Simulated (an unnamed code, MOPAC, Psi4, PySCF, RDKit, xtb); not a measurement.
Pair of molecules: C2H2 (SMILES C#C) (first 4 atoms) with C2H2 (SMILES C#C); geometry from B3LYP-D3(BJ)/def2-TZVP, rigid monomers moved along the line of their centres of mass till C2···H7 is 3.81 Å.
(charge 0, multiplicity 1):
| atom | x (Å) | y (Å) | z (Å) |
|---|---|---|---|
| C | 0.7375 | -0.1307 | -0.6673 |
| C | -0.4347 | 0.0978 | -0.7500 |
| H | 1.7786 | -0.3337 | -0.5954 |
| H | -1.4755 | 0.3007 | -0.8253 |
| C | -0.1860 | 0.0191 | 4.1031 |
| C | -0.2710 | 0.0277 | 5.2976 |
| H | -0.1106 | 0.0114 | 3.0406 |
| H | -0.3463 | 0.0349 | 6.3574 |

```
level                                                     interaction energy (kJ/mol)  minus MP2/CBS(aug-cc-pVDZ, aug-cc-pVTZ) + ΔCCSD(T)/aug-cc-pVDZ
--------------------------------------------------------  ---------------------------  --------------------------------------------------------------
MMFF94                                                                           -1.4                                                             1.3
UFF                                                                              -1.1                                                             1.6
GFN-FF                                                                           -1.3                                                             1.5
AM1                                                                              -0.4                                                             2.4
PM3                                                                              -0.6                                                             2.2
PM6                                                                              -0.5                                                             2.2
PM7                                                                              -1.5                                                             1.2
GFN1-xTB                                                                         -1.0                                                             1.7
GFN2-xTB                                                                         -2.5                                                             0.2
HF/3-21G (no counterpoise)                                                       -3.4                                                            -0.6
HF/6-31G*                                                                        -2.2                                                             0.6
HF/6-31G* (no counterpoise)                                                      -3.3                                                            -0.6
HF/aug-cc-pVDZ                                                                   -2.2                                                             0.5
HF/aug-cc-pVTZ                                                                   -2.2                                                             0.6
PBE/def2-TZVPPD                                                                  -2.4                                                             0.4
PBE-D3(BJ)/def2-TZVPPD                                                           -3.2                                                            -0.5
BP86/6-31G* (no counterpoise)                                                    -2.4                                                             0.3
r2SCAN/def2-TZVPPD                                                               -2.2                                                             0.5
r2SCAN-D3(BJ)/def2-TZVPPD                                                        -2.8                                                             0.0
r2SCAN-D4/def2-TZVPPD                                                            -2.7                                                             0.0
B3LYP/3-21G (no counterpoise)                                                    -3.1                                                            -0.4
B3LYP/6-31G*                                                                     -1.8                                                             0.9
B3LYP/6-31G* (no counterpoise)                                                   -3.1                                                            -0.3
B3LYP/6-311+G** (no counterpoise)                                                -1.8                                                             0.9
B3LYP/def2-TZVPPD                                                                -1.6                                                             1.1
B3LYP-D4/def2-TZVPPD                                                             -2.7                                                             0.1
PBE0/def2-TZVPPD                                                                 -2.3                                                             0.4
PBE0-D3(BJ)/def2-TZVPPD                                                          -3.2                                                            -0.5
PBE0-D4/def2-TZVPPD                                                              -3.2                                                            -0.4
wB97X-V/def2-TZVPPD                                                              -2.8                                                            -0.1
wB97M-V/def2-TZVPPD                                                              -2.8                                                            -0.1
MP2/6-31G* (no counterpoise)                                                     -3.4                                                            -0.7
MP2/aug-cc-pVDZ                                                                  -2.7                                                             0.0
MP2/aug-cc-pVTZ                                                                  -2.8                                                            -0.1
MP2/CBS(aug-cc-pVDZ, aug-cc-pVTZ)                                                -2.8                                                            -0.1
SCS-MP2/aug-cc-pVTZ                                                              -2.5                                                             0.2
CCSD/aug-cc-pVDZ                                                                 -2.5                                                             0.3
CCSD(T)/aug-cc-pVDZ                                                              -2.6                                                             0.1
MP2/CBS(aug-cc-pVDZ, aug-cc-pVTZ) + ΔCCSD(T)/aug-cc-pVDZ                         -2.7                                                             0.0
SAPT0/jun-cc-pV(D+d)Z                                                            -2.9                                                            -0.2
```

 The comparison column counts from a level with limits of its own.

The rows run from -3.4 (MP2/6-31G* (no counterpoise)) to -0.4 kJ/mol (AM1). In aug-cc-pVDZ the value moves HF -2.2, MP2 -2.7, CCSD -2.5, CCSD(T) -2.6, a shift of -0.4 from HF to CCSD(T). From aug-cc-pVDZ to aug-cc-pVTZ MP2 changes by -0.1. The dispersion term adds -0.9 in PBE-D3(BJ), -0.6 in r2SCAN-D3(BJ), -0.5 in r2SCAN-D4. The 6 functionals in def2-TZVPPD without D3 or D4 span 1.2, from wB97X-V to B3LYP.

Monomers are frozen at their geometry in the pair; levels with a basis set take the counterpoise correction. Rows marked so take none. RDKit's UFF carries no charges.

Cores are frozen in the correlated methods. CBS: X⁻³ extrapolation of the correlation energy, Hartree–Fock from the larger set. Rows in 3-21G, 6-311+G**, 6-31G* carry no dispersion term and start afresh at each structure (6-31G* with six Cartesian d functions). MP2/6-31G* freezes PySCF's default core. The state reached by AM1, PM3, PM6, PM7 isn't checked; PM7 holds dispersion and hydrogen-bond terms.

The values were computed with the unnamed code; MOPAC for AM1, PM3, PM6, PM7 (differences of heats of formation); Psi4 for SAPT; PySCF for 3-21G rows, 6-311+G** rows, 6-31G* rows, the dispersion terms; RDKit for the force fields; xtb for the GFN methods. Each number belongs to the level named beside it.
